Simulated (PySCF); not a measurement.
**Vertical ionisation from total energies**

System: N2 (SMILES N#N), singlet, geometry from GFN2-xTB. Level: PySCF with R2SCAN/def2-SVP. Sums are taken with unrounded values, so a last digit can differ.

Total energies at one geometry, open shells unrestricted:

```json
[
 {"state": "charge +0, multiplicity 1", "E (Eh)": "-109.37782"},
 {"state": "charge +1, multiplicity 2", "E (Eh)": "-108.80345"},
 {"state": "charge +0, multiplicity 3", "E (Eh)": "-109.09956"}
]
```

The neutral's highest filled level lies at -10.59 eV.

Q: Work out the vertical ionisation energy, the singlet-triplet gap and compare with the orbital energy.

A: IP = E(+1) - E(0) = 0.57437 Eh × 27.2114 eV/Eh = 15.63 eV. The triplet lies 0.27826 Eh = 7.57 eV above the singlet. The orbital estimate -ε(HOMO) = 10.59 eV lies 5.04 eV below this method's own energy difference; for the exact functional the two agree, and approximate functionals with little or no exact exchange put the level too high. All are values of this method in this basis, for the states on which the SCF converged; none is measured.
